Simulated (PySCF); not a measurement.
PySCF input (M06-2X/def2-TZVPD):

```python
from pyscf import gto, scf, dft

mol = gto.M(
    atom='''
    F    -0.00000000   -0.00000000   -1.07291806
    Cl    0.00000000    0.00000000    0.56801544
    ''',
    basis='def2-tzvpd',
    charge=0,
    spin=2,
    symmetry='C2v',
    verbose=4,
)

mf = dft.UKS(mol, xc='m062x').density_fit(auxbasis='def2-universal-jkfit')
mf.grids.level = 4
mf.conv_tol = 1e-9
mf.max_cycle = 100
mf.max_memory = 1500
mf.kernel()
if not mf.converged:
    mf = mf.newton()
    mf.kernel(mf.make_rdm1())
mf.analyze()
```

Output from the last SCF cycle up to the first empty beta orbitals:

```
Extra cycle  E= -559.845360359137  delta_E= -4.6e-11  |g|= 1.91e-05  |ddm|= 1.62e-05
converged SCF energy = -559.845360359137  <S^2> = 2.008521  2S+1 = 3.0056753
**** SCF Summaries ****
Total Energy =                        -559.845360359137430
Nuclear Repulsion Energy =              49.340276903823352
One-electron Energy =                 -872.223403727152345
Two-electron Energy =                  263.037766464191577
Two-electron Coulomb Energy =          301.664664847711606
DFT Exchange-Correlation Energy =      -38.626898383520022
HOMO-LUMO gap [eV] =                     2.734163556663353
Wave-function symmetry = B2
alpha occupancy for each irrep:     A1   A2   B1   B2
                                     8    0    3    3
beta  occupancy for each irrep:     A1   A2   B1   B2
                                     7    0    3    2
**** MO energy ****
alpha MO #1 (A1 #1), energy= -102.754851501109 occ= 1
alpha MO #2 (A1 #2), energy= -25.2779201802355 occ= 1
alpha MO #3 (A1 #3), energy= -9.90501673635948 occ= 1
alpha MO #4 (B2 #1), energy= -7.63610068891327 occ= 1
alpha MO #5 (A1 #4), energy= -7.63268770627898 occ= 1
alpha MO #6 (B1 #1), energy= -7.61838002908596 occ= 1
alpha MO #7 (A1 #5), energy= -1.39795291753037 occ= 1
alpha MO #8 (A1 #6), energy= -0.985358444322145 occ= 1
alpha MO #9 (A1 #7), energy= -0.667122535584376 occ= 1
alpha MO #10 (B2 #2), energy= -0.608833190819778 occ= 1
alpha MO #11 (B1 #2), energy= -0.585640794445091 occ= 1
alpha MO #12 (B2 #3), energy= -0.463206792501481 occ= 1
alpha MO #13 (B1 #3), energy= -0.427938751657464 occ= 1
alpha MO #14 (A1 #8), energy= -0.293738808963887 occ= 1
alpha MO #15 (A1 #9), energy= 0.0414391873779907 occ= 0
alpha MO #16 (B2 #4), energy= 0.0436356066537442 occ= 0
alpha MO #17 (B1 #4), energy= 0.0476252492367006 occ= 0
alpha MO #18 (A1 #10), energy= 0.0575902529856175 occ= 0
alpha MO #19 (A1 #11), energy= 0.12706054450701 occ= 0
alpha MO #20 (B2 #5), energy= 0.133789700161348 occ= 0
alpha MO #21 (B1 #5), energy= 0.136843805330734 occ= 0
alpha MO #22 (A2 #1), energy= 0.187706051856416 occ= 0
alpha MO #23 (A1 #12), energy= 0.187782464445249 occ= 0
alpha MO #24 (B2 #6), energy= 0.253512777163584 occ= 0
alpha MO #25 (B1 #6), energy= 0.26197062454747 occ= 0
alpha MO #26 (A1 #13), energy= 0.289689063353678 occ= 0
alpha MO #27 (A1 #14), energy= 0.303729719713675 occ= 0
alpha MO #28 (B2 #7), energy= 0.462192488826512 occ= 0
alpha MO #29 (B1 #7), energy= 0.47317410030489 occ= 0
alpha MO #30 (A1 #15), energy= 0.492679716619129 occ= 0
alpha MO #31 (A2 #2), energy= 0.55152574707394 occ= 0
alpha MO #32 (A1 #16), energy= 0.551559453207778 occ= 0
alpha MO #33 (B2 #8), energy= 0.562078157081523 occ= 0
alpha MO #34 (B1 #8), energy= 0.574119547711017 occ= 0
alpha MO #35 (A1 #17), energy= 0.581962574585566 occ= 0
alpha MO #36 (A2 #3), energy= 0.582890244121665 occ= 0
alpha MO #37 (A1 #18), energy= 0.648270586332465 occ= 0
alpha MO #38 (B2 #9), energy= 0.696202184989192 occ= 0
alpha MO #39 (B1 #9), energy= 0.702284451419887 occ= 0
alpha MO #40 (A1 #19), energy= 0.747886651522577 occ= 0
alpha MO #41 (B2 #10), energy= 0.916089171033367 occ= 0
alpha MO #42 (B1 #10), energy= 0.925284184967934 occ= 0
alpha MO #43 (A1 #20), energy= 0.943734015172602 occ= 0
alpha MO #44 (A1 #21), energy= 1.04402519345267 occ= 0
alpha MO #45 (A1 #22), energy= 1.31975147209555 occ= 0
alpha MO #46 (A1 #23), energy= 1.85851281904232 occ= 0
alpha MO #47 (A2 #4), energy= 1.86308224913135 occ= 0
alpha MO #48 (A1 #24), energy= 1.88671513971329 occ= 0
alpha MO #49 (B2 #11), energy= 1.90132357066187 occ= 0
alpha MO #50 (B1 #11), energy= 1.9251967982008 occ= 0
alpha MO #51 (B2 #12), energy= 1.98774091698952 occ= 0
alpha MO #52 (B1 #12), energy= 2.00798594135819 occ= 0
alpha MO #53 (B2 #13), energy= 2.03635418619524 occ= 0
alpha MO #54 (B1 #13), energy= 2.03697385820538 occ= 0
alpha MO #55 (A1 #25), energy= 2.0548225178071 occ= 0
alpha MO #56 (A2 #5), energy= 2.05502681336849 occ= 0
alpha MO #57 (B2 #14), energy= 2.19061659218399 occ= 0
alpha MO #58 (B1 #14), energy= 2.22326870044967 occ= 0
alpha MO #59 (A1 #26), energy= 2.29146554338395 occ= 0
alpha MO #60 (A2 #6), energy= 2.29627271511131 occ= 0
alpha MO #61 (A1 #27), energy= 2.29758030727224 occ= 0
alpha MO #62 (A1 #28), energy= 2.47036217657949 occ= 0
alpha MO #63 (B2 #15), energy= 2.68556993597838 occ= 0
alpha MO #64 (B1 #15), energy= 2.70477472898992 occ= 0
alpha MO #65 (A1 #29), energy= 3.20567430119303 occ= 0
alpha MO #66 (B2 #16), energy= 3.40898980446907 occ= 0
alpha MO #67 (B1 #16), energy= 3.42659198055108 occ= 0
alpha MO #68 (A1 #30), energy= 3.91717772944656 occ= 0
alpha MO #69 (A1 #31), energy= 4.43436539950732 occ= 0
alpha MO #70 (A1 #32), energy= 6.8870570961814 occ= 0
alpha MO #71 (A2 #7), energy= 6.88718824325667 occ= 0
alpha MO #72 (B2 #17), energy= 6.89083962336773 occ= 0
alpha MO #73 (B1 #17), energy= 6.89086096447943 occ= 0
alpha MO #74 (B2 #18), energy= 7.02404662611928 occ= 0
alpha MO #75 (B1 #18), energy= 7.03762880757097 occ= 0
alpha MO #76 (A1 #33), energy= 7.1555548324054 occ= 0
alpha MO #77 (A1 #34), energy= 8.4288390732029 occ= 0
alpha MO #78 (A2 #8), energy= 8.42896257156763 occ= 0
alpha MO #79 (B2 #19), energy= 8.53492172780241 occ= 0
alpha MO #80 (B1 #19), energy= 8.55302594794667 occ= 0
alpha MO #81 (A1 #35), energy= 8.96716847221736 occ= 0
alpha MO #82 (B2 #20), energy= 10.7165935650185 occ= 0
alpha MO #83 (B1 #20), energy= 10.7529623794916 occ= 0
alpha MO #84 (A1 #36), energy= 11.1837096799007 occ= 0
alpha MO #85 (A1 #37), energy= 24.8384307695801 occ= 0
alpha MO #86 (A1 #38), energy= 57.1627273284912 occ= 0
beta  MO #1 (A1 #1), energy= -102.737140552281 occ= 1
beta  MO #2 (A1 #2), energy= -25.2567732033443 occ= 1
beta  MO #3 (A1 #3), energy= -9.89871028600832 occ= 1
beta  MO #4 (B1 #1), energy= -7.61259289673082 occ= 1
beta  MO #5 (A1 #4), energy= -7.6100826016966 occ= 1
beta  MO #6 (B2 #1), energy= -7.60742307061344 occ= 1
beta  MO #7 (A1 #5), energy= -1.33139707872485 occ= 1
beta  MO #8 (A1 #6), energy= -0.899978731745101 occ= 1
beta  MO #9 (A1 #7), energy= -0.561052983452186 occ= 1
beta  MO #10 (B1 #2), energy= -0.560120622433052 occ= 1
beta  MO #11 (B2 #2), energy= -0.513580197604837 occ= 1
beta  MO #12 (B1 #3), energy= -0.392060842765389 occ= 1
beta  MO #13 (B2 #3), energy= -0.193260150704665 occ= 0
beta  MO #14 (A1 #8), energy= -0.0431026973534614 occ= 0
beta  MO #15 (A1 #9), energy= 0.0401318682754864 occ= 0
beta  MO #16 (B2 #4), energy= 0.0477265670914075 occ= 0
```
